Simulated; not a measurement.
**Omega Ti (hexagonal, P6/mmm): properties by level of theory**

| level (code) | lattice constant a (Å) | c axis length (Å) |
|---|---|---|
| PBE | … | 2.833 |
| PBE-D3(BJ) | 4.496 | 2.785 |
| PBE-D4 | … | … |
| rVV10 | 4.586 | 2.831 |
| r²SCAN | … | 2.826 |
| r²SCAN-D4 | … | 2.822 |

Complete the blanks.


- PBE, lattice constant a (Å): 4.581
- PBE-D4, lattice constant a (Å): 4.554
- PBE-D4, c axis length (Å): 2.818
- r²SCAN, lattice constant a (Å): 4.568
- r²SCAN-D4, lattice constant a (Å): 4.559

The program's density-functional and Hartree–Fock values are scalar-relativistic unless marked +SOC, with PAW data made under PBE.

The crystal itself was run without spin with PBE, PBE-D3(BJ), PBE-D4, rVV10, r²SCAN, r²SCAN-D4; a magnetic state was not tried in these runs.

Computed values are for the static lattice.

Omega titanium is a known phase, which forms under pressure. Its cell was built from the prototype and relaxed at each level.
